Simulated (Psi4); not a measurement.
**MgO (magnesium oxide): HF/def2-SVP (sweep point 8)**

What is the vertical electron affinity of MgO (magnesium oxide) at HF/def2-SVP (sweep point 8)? 

Program for the calculation: Psi4 1.11.

2 further runs of the same task are left out: 2 set aside as unsound or not needed.

### 1 The molecule

MgO: 2 atoms, total charge 0, spin state singlet. As SMILES, `[O]=[Mg]`. The shape comes from GFN2-xTB, which is rough for such elements, and wasn't checked as a minimum.

Bond lengths: O1–Mg2 1.642 Å.

### 2 The energy at HF/def2-SVP (sweep point 8)

calc.dat reads:

```
memory 1.6 GB

molecule {
  O      0.000000     0.000000     0.000000
  Mg     0.000000     0.000000     1.641970
  symmetry c1
}

set basis def2-SVP
set puream true
set scf_type pk

E = energy('scf')
```

The run is started by

```bash
$ psi4 -i calc.dat -o calc.out -n 1
```

calc.out:

```text
Psi4 1.11 release

   => Loading Basis Set <=

    Name: DEF2-SVP
    Role: ORBITAL
    Keyword: BASIS

         ---------------------------------------------------------
                                   SCF
                              RHF Reference
                        1 Threads,   1525 MiB Core
         ---------------------------------------------------------

  ==> Geometry <==

    Molecular point group: c1
    Full point group: C_inf_v

    Geometry (in Angstrom), charge = 0, multiplicity = 1:

       Center              X                  Y                   Z               Mass
    ------------   -----------------  -----------------  -----------------  -----------------
         O            0.000000000000     0.000000000000    -0.985061579442    15.994914619570
         MG           0.000000000000     0.000000000000     0.656908420558    23.985041697000

  Running in c1 symmetry.

  Rotational constants: A = ************  B =      0.65161  C =      0.65161 [cm^-1]
  Rotational constants: A = ************  B =  19534.69679  C =  19534.69679 [MHz]
  Nuclear repulsion =   30.939062360652148

  Charge       = 0
  Multiplicity = 1
  Electrons    = 20
  Nalpha       = 10
  Nbeta        = 10

  ==> Algorithm <==

  SCF Algorithm Type is PK.
  DIIS enabled.
  MOM disabled.
  Fractional occupation disabled.
  Guess Type is SAD.
  Energy threshold   = 1.00e-06
  Density threshold  = 1.00e-06
  Integral threshold = 1.00e-12

  ==> Primary Basis <==

  Basis Set: DEF2-SVP
    Blend: DEF2-SVP
    Number of shells: 14
    Number of basis functions: 32
    Number of Cartesian functions: 34
    Spherical Harmonics?: true
    Max angular momentum: 2

  ==> Integral Setup <==

  Using in-core PK algorithm.
   Calculation information:
      Number of atoms:                   2
      Number of AO shells:              14
      Number of primitives:             30
      Number of atomic orbitals:        34
      Number of basis functions:        32

      Integral cutoff                 1.00e-12
      Number of threads:                 1

  Performing in-core PK
  Using 279312 doubles for integral storage.
  We computed 5460 shell quartets total.
  Whereas there are 5565 unique shell quartets.

  ==> DiskJK: Disk-Based J/K Matrices <==

    J tasked:                  Yes
    K tasked:                  Yes
    wK tasked:                  No
    Memory [MiB]:             1144
    Schwarz Cutoff:          1E-12

  Minimum eigenvalue in the overlap matrix is 2.9543622988E-02.
  Reciprocal condition number of the overlap matrix is 9.6806034858E-03.
    Using symmetric orthogonalization.

  ==> Pre-Iterations <==

  SCF Guess: Superposition of Atomic Densities via on-the-fly atomic UHF (no occupation information).

   -------------------------
    Irrep   Nso     Nmo
   -------------------------
     A         32      32
   -------------------------
    Total      32      32
   -------------------------

  ==> Iterations <==

                        Total Energy        Delta E     RMS |[F,P]|

   @RHF iter SAD:  -273.29918424495361   -2.73299e+02   0.00000e+00
   @RHF iter   1:  -273.84486518828140   -5.45681e-01   2.52832e-02 ADIIS/DIIS
   @RHF iter   2:  -270.55332194838030    3.29154e+00   6.85589e-02 ADIIS/DIIS
   @RHF iter   3:  -274.15628727627893   -3.60297e+00   1.01195e-02 ADIIS/DIIS
   @RHF iter   4:  -274.19492881325050   -3.86415e-02   2.00610e-03 ADIIS/DIIS
   @RHF iter   5:  -274.19708040478872   -2.15159e-03   5.39684e-04 ADIIS/DIIS
   @RHF iter   6:  -274.19753357457262   -4.53170e-04   3.57307e-04 ADIIS/DIIS
   @RHF iter   7:  -274.19782380627623   -2.90232e-04   2.56721e-04 ADIIS/DIIS
   @RHF iter   8:  -274.19797646568003   -1.52659e-04   8.44369e-05 DIIS
   @RHF iter   9:  -274.19798309084035   -6.62516e-06   1.03582e-05 DIIS
   @RHF iter  10:  -274.19798319610925   -1.05269e-07   1.14714e-06 DIIS
   @RHF iter  11:  -274.19798319895347   -2.84422e-09   3.89555e-07 DIIS
  Energy and wave function converged.

  ==> Post-Iterations <==

    Orbital Energies [Eh]
    ---------------------

    Doubly Occupied:

       1A    -49.049696     2A    -20.424557     3A     -3.800811
       4A     -2.320132     5A     -2.318035     6A     -2.318035
       7A     -1.061104     8A     -0.347541     9A     -0.347541
      10A     -0.325953

    Virtual:

      11A     -0.049635    12A      0.061513    13A      0.061513
      14A      0.124704    15A      0.159426    16A      0.255760
      17A      0.255760    18A      0.323502    19A      0.323502
      20A      0.332725    21A      0.425192    22A      0.425192
      23A      0.613650    24A      1.470653    25A      1.513470
      26A      1.513470    27A      1.752573    28A      3.138389
      29A      3.138389    30A      3.138439    31A      3.145584
      32A      3.145584

    Final Occupation by Irrep:
              A
    DOCC [    10 ]
    NA   [    10 ]
    NB   [    10 ]

  @RHF Final Energy:  -274.19798319895347

   => Energetics <=

    Nuclear Repulsion Energy =             30.9390623606521480
    One-Electron Energy =                -445.6473345399531922
    Two-Electron Energy =                 140.5102889803475534
    Total Energy =                       -274.1979831989534659

Computation Completed

Properties will be evaluated at   0.000000,   0.000000,   0.000000 [a0]

Properties computed using the SCF density matrix

 Multipole Moments:

 ------------------------------------------------------------------------------------
     Multipole            Electronic (a.u.)      Nuclear  (a.u.)        Total (a.u.)
 ------------------------------------------------------------------------------------

 L = 1.  Multiply by 2.5417464519 to convert [e a0] to [Debye]
 Dipole X            :          0.0000000            0.0000000            0.0000000
 Dipole Y            :          0.0000000            0.0000000            0.0000000
 Dipole Z            :          3.5733553            0.0045512            3.5779065
 Magnitude           :                                                    3.5779065

 ------------------------------------------------------------------------------------

	total time  =          1 seconds =       0.02 minutes

    Psi4 run time: 0:00:00.65
```

Run time: 1.7 s. Hardware: 1 thread of Intel Xeon Platinum 8488C (Sapphire Rapids), shared host; peak memory 0.19 GiB.

### 3 The doublet anion at the same level

mgo.inp reads:

```
memory 1600 MB

molecule m {
  -1 2
  O      0.000000     0.000000     0.000000
  Mg     0.000000     0.000000     1.641970
  units angstrom
  symmetry c1
}

set basis def2-SVP
set reference uhf
set puream true
set scf_type pk
set maxiter 150

energy_value, wavefunction = energy("scf", return_wfn=True)
```

The run is started by

```bash
$ psi4 mgo.inp mgo.out -n 1
```

mgo.out:

```text
Psi4 1.11 release

   => Loading Basis Set <=

    Name: DEF2-SVP
    Role: ORBITAL
    Keyword: BASIS

         ---------------------------------------------------------
                                   SCF
                              UHF Reference
                        1 Threads,   1525 MiB Core
         ---------------------------------------------------------

  ==> Geometry <==

    Molecular point group: c1
    Full point group: C_inf_v

    Geometry (in Angstrom), charge = -1, multiplicity = 2:

       Center              X                  Y                   Z               Mass
    ------------   -----------------  -----------------  -----------------  -----------------
         O            0.000000000000     0.000000000000    -0.985061579442    15.994914619570
         MG           0.000000000000     0.000000000000     0.656908420558    23.985041697000

  Running in c1 symmetry.

  Rotational constants: A = ************  B =      0.65161  C =      0.65161 [cm^-1]
  Rotational constants: A = ************  B =  19534.69679  C =  19534.69679 [MHz]
  Nuclear repulsion =   30.939062360652148

  Charge       = -1
  Multiplicity = 2
  Electrons    = 21
  Nalpha       = 11
  Nbeta        = 10

  ==> Algorithm <==

  SCF Algorithm Type is PK.
  DIIS enabled.
  MOM disabled.
  Fractional occupation disabled.
  Guess Type is SAD.
  Energy threshold   = 1.00e-06
  Density threshold  = 1.00e-06
  Integral threshold = 1.00e-12

  ==> Primary Basis <==

  Basis Set: DEF2-SVP
    Blend: DEF2-SVP
    Number of shells: 14
    Number of basis functions: 32
    Number of Cartesian functions: 34
    Spherical Harmonics?: true
    Max angular momentum: 2

  ==> Integral Setup <==

  Using in-core PK algorithm.
   Calculation information:
      Number of atoms:                   2
      Number of AO shells:              14
      Number of primitives:             30
      Number of atomic orbitals:        34
      Number of basis functions:        32

      Integral cutoff                 1.00e-12
      Number of threads:                 1

  Performing in-core PK
  Using 279312 doubles for integral storage.
  We computed 5460 shell quartets total.
  Whereas there are 5565 unique shell quartets.

  ==> DiskJK: Disk-Based J/K Matrices <==

    J tasked:                  Yes
    K tasked:                  Yes
    wK tasked:                  No
    Memory [MiB]:             1144
    Schwarz Cutoff:          1E-12

  Minimum eigenvalue in the overlap matrix is 2.9543622988E-02.
  Reciprocal condition number of the overlap matrix is 9.6806034858E-03.
    Using symmetric orthogonalization.

  ==> Pre-Iterations <==

  SCF Guess: Superposition of Atomic Densities via on-the-fly atomic UHF (no occupation information).

   -------------------------
    Irrep   Nso     Nmo
   -------------------------
     A         32      32
   -------------------------
    Total      32      32
   -------------------------

  ==> Iterations <==

                        Total Energy        Delta E     RMS |[F,P]|

   @UHF iter SAD:  -273.29918424495361   -2.73299e+02   0.00000e+00
   @UHF iter   1:  -273.90588216464670   -6.06698e-01   2.57352e-02 ADIIS/DIIS
   @UHF iter   2:  -271.48291920779508    2.42296e+00   6.40051e-02 ADIIS/DIIS
   @UHF iter   3:  -274.23402830037583   -2.75111e+00   7.63335e-03 ADIIS/DIIS
   @UHF iter   4:  -274.25858189826579   -2.45536e-02   1.50192e-03 ADIIS/DIIS
   @UHF iter   5:  -274.26096003245431   -2.37813e-03   2.82109e-04 ADIIS/DIIS
   @UHF iter   6:  -274.26124795082006   -2.87918e-04   1.03287e-04 ADIIS/DIIS
   @UHF iter   7:  -274.26126887918400   -2.09284e-05   5.15351e-05 DIIS
   @UHF iter   8:  -274.26127911734750   -1.02382e-05   4.58634e-05 DIIS
   @UHF iter   9:  -274.26130338270809   -2.42654e-05   4.09892e-05 DIIS
   @UHF iter  10:  -274.26134170314799   -3.83204e-05   4.21740e-05 DIIS
   @UHF iter  11:  -274.26138125538751   -3.95522e-05   4.00359e-05 DIIS
   @UHF iter  12:  -274.26144240369257   -6.11483e-05   4.93705e-05 DIIS
   @UHF iter  13:  -274.26143944979191    2.95390e-06   5.21540e-05 DIIS
   @UHF iter  14:  -274.26144708104658   -7.63125e-06   2.22579e-05 DIIS
   @UHF iter  15:  -274.26144750172909   -4.20683e-07   1.29965e-06 DIIS
   @UHF iter  16:  -274.26144749739490    4.33420e-09   3.41366e-06 DIIS
   @UHF iter  17:  -274.26144750829525   -1.09004e-08   5.47474e-07 DIIS
  Energy and wave function converged.

  ==> Post-Iterations <==

   @Spin Contamination Metric:   8.040209354E-02
   @S^2 Expected:                7.500000000E-01
   @S^2 Observed:                8.304020935E-01
   @S   Expected:                5.000000000E-01
   @S   Observed:                5.000000000E-01

    Orbital Energies [Eh]
    ---------------------

    Alpha Occupied:

       1A    -48.775452     2A    -20.189258     3A     -3.535343
       4A     -2.057383     5A     -2.053574     6A     -2.053574
       7A     -0.822537     8A     -0.174684     9A     -0.082683
      10A     -0.082683    11A     -0.075787

    Alpha Virtual:

      12A      0.236135    13A      0.236135    14A      0.278124
      15A      0.336293    16A      0.438716    17A      0.438716
      18A      0.509279    19A      0.513872    20A      0.513872
      21A      0.643646    22A      0.643646    23A      0.828940
      24A      1.663473    25A      1.741421    26A      1.741421
      27A      1.967901    28A      3.367329    29A      3.367329
      30A      3.368268    31A      3.377902    32A      3.377902

    Beta Occupied:

       1A    -48.772044     2A    -20.202395     3A     -3.528287
       4A     -2.049416     5A     -2.049416     6A     -2.049151
       7A     -0.864301     8A     -0.163253     9A     -0.150929
      10A     -0.150929

    Beta Virtual:

      11A      0.179565    12A      0.274241    13A      0.274241
      14A      0.323931    15A      0.386331    16A      0.465088
      17A      0.465088    18A      0.533652    19A      0.533652
      20A      0.538100    21A      0.658871    22A      0.658871
      23A      0.851731    24A      1.660464    25A      1.709529
      26A      1.709529    27A      1.963904    28A      3.340733
      29A      3.340733    30A      3.350301    31A      3.350301
      32A      3.356445

    Final Occupation by Irrep:
              A
    DOCC [    10 ]
    SOCC [     1 ]
    NA   [    11 ]
    NB   [    10 ]

  @UHF Final Energy:  -274.26144750829525

   => Energetics <=

    Nuclear Repulsion Energy =             30.9390623606521480
    One-Electron Energy =                -450.5177734348031890
    Two-Electron Energy =                 145.3172635658557965
    Total Energy =                       -274.2614475082952481

  UHF NO Occupations:
  HONO-2 :    9  A 1.9799610
  HONO-1 :   10  A 1.9799610
  HONO-0 :   11  A 1.0000000
  LUNO+0 :   12  A 0.0200390
  LUNO+1 :   13  A 0.0200390
  LUNO+2 :   14  A 0.0004351
  LUNO+3 :   15  A 0.0000871

Computation Completed

Properties will be evaluated at   0.000000,   0.000000,   0.000000 [a0]

Properties computed using the SCF density matrix

 Multipole Moments:

 ------------------------------------------------------------------------------------
     Multipole            Electronic (a.u.)      Nuclear  (a.u.)        Total (a.u.)
 ------------------------------------------------------------------------------------

 L = 1.  Multiply by 2.5417464519 to convert [e a0] to [Debye]
 Dipole X            :         -0.0000000            0.0000000           -0.0000000
 Dipole Y            :         -0.0000000            0.0000000           -0.0000000
 Dipole Z            :          1.1951103            0.0045512            1.1996616
 Magnitude           :                                                    1.1996616

 ------------------------------------------------------------------------------------

	total time  =          1 seconds =       0.02 minutes

    Psi4 run time: 0:00:00.69
```

It took 2.1 s on 1 thread of Intel Xeon Platinum 8488C (Sapphire Rapids), shared host; peak memory 0.18 GiB.

### 4 Outcome

Level: HF/def2-SVP (sweep point 8).

```
                                         quantity          value
                        singlet MgO: total energy  -274.19798 Eh
                       singlet MgO: dipole moment         9.09 D
                         singlet MgO: HOMO energy       -8.87 eV
                         singlet MgO: LUMO energy       -1.35 eV
                       singlet MgO: HOMO–LUMO gap        7.52 eV
                      doublet anion: total energy  -274.26145 Eh
doublet anion: HOMO energy (highest over α and β)       -2.06 eV
 doublet anion: LUMO energy (lowest over α and β)        4.89 eV
                              doublet anion: ⟨S²⟩          0.830
vertical electron affinity (to the doublet anion)       1.727 eV
```

In words: At fixed nuclei the extra electron is bound by 1.73 eV (167 kJ/mol).
